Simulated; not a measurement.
A nudged elastic band was laid between two geometries of CH4BCl (7 atoms, charge 0, multiplicity 1).

Level of theory: RKS PBE-D4/def2-SVP.

* movable images: 9
* climbing image: yes
* spring: 5.0 eV/Å²
* optimiser: quadratic models (default)
* start path: through a guess of the saddle point
* force threshold: 0.05 eV/Å
* iteration limit: 60
* end points: relaxed

Image 0:

```xyz
7
Properties=species:S:1:pos:R:3
B 0.445 0.020 0.025
C 0.768 -0.022 1.549
H -0.097 -0.214 2.214
H 1.563 -0.776 1.744
H 1.234 0.949 1.834
H 1.308 0.164 -0.820
Cl -1.203 -0.121 -0.585
```

Image 10:

```xyz
7
Properties=species:S:1:pos:R:3
B -0.341 -0.049 -1.593
C 1.214 -0.093 1.649
H 0.343 -0.707 1.944
H 2.064 -0.307 2.323
H 0.949 0.979 1.716
H 1.500 -0.336 0.607
Cl -1.709 0.514 -0.686
```

Problem. What changes between the two ends?

Solution. Bonds broken: B1–C2, B1–H6. Bonds formed: C2–H6. CH4BCl becomes BCl + CH4.

Problem. Give the energies along the band, and the barrier.

Solution. It converged. The highest image is number 5 of 0 to 10, 4.17 eV above the first end and 1.15 eV above the last; the last end lies 3.02 eV above the first. Neighbouring images differ by up to 2.1 eV, so the band resolves the path poorly. A vibrational analysis at the climbing image gives one clearly imaginary mode, 1200i cm⁻¹: a first-order saddle point. The orbitals stay closed-shell, which can raise the energy where a bond breaks towards radicals; this wasn't checked here.

```csv
image,path coordinate (Å),energy (eV),B1–C2 (Å),B1–H6 (Å),C2–H6 (Å)
0,0.00,0.00,1.56,1.22,2.44
1,0.48,0.01,1.56,1.22,2.45
2,0.96,0.02,1.56,1.22,2.46
3,1.44,0.45,1.55,1.19,2.17
4,1.91,2.52,1.73,1.16,1.78
5,2.39,4.17,2.13,1.26,1.49
6,2.74,3.65,2.37,1.49,1.23
7,3.09,3.22,2.70,1.81,1.13
8,3.44,3.08,3.02,2.16,1.12
9,3.79,3.03,3.33,2.50,1.11
10,4.14,3.02,3.60,2.88,1.11
```

Problem. What is the geometry of the highest image?

Solution. 
```xyz
7
Properties=species:S:1:pos:R:3:forces:R:3
B 0.282 -0.132 -0.565 0.00 0.00 0.00
C 0.920 -0.025 1.464 0.01 0.01 0.00
H 0.126 -0.647 1.916 0.00 0.00 0.00
H 1.926 -0.340 1.805 0.00 0.00 0.00
H 0.761 1.058 1.622 0.00 0.00 0.00
H 1.322 -0.412 0.084 0.00 0.00 0.00
Cl -1.319 0.497 -0.365 0.00 0.00 0.00
```

The band took 15 iterations and of the order of 3 core-minutes.

The run took 3.4 min on 1 thread of Arm Neoverse V1, with other jobs on the host, peak memory 0.11 GiB.
